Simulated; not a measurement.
Program: an electronic-structure code.

The input (input.yaml):

```yaml
crystal:
  periodic: [false, false, false]
  atoms:
    - { symbol: C, position_ang: [-0.444514, 0.590575, -0.261241] }
    - { symbol: C, position_ang: [0.402997, -0.604979, 0.237536] }
    - { symbol: F, position_ang: [1.685967, -0.188863, 0.547006] }
    - { symbol: H, position_ang: [-1.416472, 0.222712, -0.559664] }
    - { symbol: H, position_ang: [-0.006486, 1.031738, -1.215051] }
    - { symbol: H, position_ang: [-0.614404, 1.327332, 0.553056] }
    - { symbol: H, position_ang: [0.495026, -1.382317, -0.499836] }
    - { symbol: H, position_ang: [-0.294514, 0.690575, -0.261241] }
basis:
  gaussian: { orbitals: "6-31G*" }
hamiltonian:
  xc: blyp
  dispersion: d4
md:
  timestep: 1.0
  n_steps: 25
  ensemble: nvt_nose_hoover
  temperature: 300.0
  initial_velocities: maxwell_boltzmann
  seed: 586255
  nose_hoover: { tau: 100.0, chain_length: 1 }
scf:
  lower_state_search: "off"
```

Run as:

```bash
$ dft run input.yaml --threads 1 --pin off --max-ram 2048MiB --backend cpu --events-out ev --progress --plain --runs-dir out
```

Q: Is this a sound run?

A: The last atom was typed 0.18 Å from the first. The program accepted the input, but its numbers aren't properties of this system. All steps were run.

```
md step     0: t =     0.00 fs  T =   300.0 K  F+E_penalty+E_count = -4632.95222397 eV  E_kin = 0.232668 eV  conserved = -4632.71955598 eV  (20 SCF iters)
[... lines left out ...]
Total energy: -4856.78007925 eV, -178.4833758687 hartree
Atom 0 at    -1.247785    -0.089474    -0.092477 Å, force     6.026934     2.453373     0.890948 eV/Å
Atom 1 at     0.380160    -0.605279     0.191641 Å, force    -1.519701     0.617705    -2.883850 eV/Å
Atom 2 at     1.670548    -0.186653     0.551361 Å, force    -2.209382     0.158687     0.350810 eV/Å
Atom 3 at    -3.102062     0.948696    -2.317655 Å, force     0.145941    -0.094998     0.150124 eV/Å
Atom 4 at    -0.198867     0.683466    -1.000007 Å, force    -0.884005    -2.048195     1.013262 eV/Å
Atom 5 at    -1.016167     0.944657     0.432228 Å, force    -1.592075    -0.789155     0.128573 eV/Å
Atom 6 at     0.564797    -1.514928    -0.403452 Å, force     0.032407    -0.297291     0.350139 eV/Å
Atom 7 at    12.049679     8.893326    -0.239991 Å, force    -0.000118    -0.000126    -0.000007 eV/Å
Dipole moment:    -0.109746    -0.397485     0.051693 e Å
```

Cost: the BLYP-D4/6-31G* dynamics run behind this (8 atoms in its input) needed 20 s on one thread of Arm Neoverse V1, with a peak memory of 0.094 GiB. The host was shared with other jobs. The program was a development build.
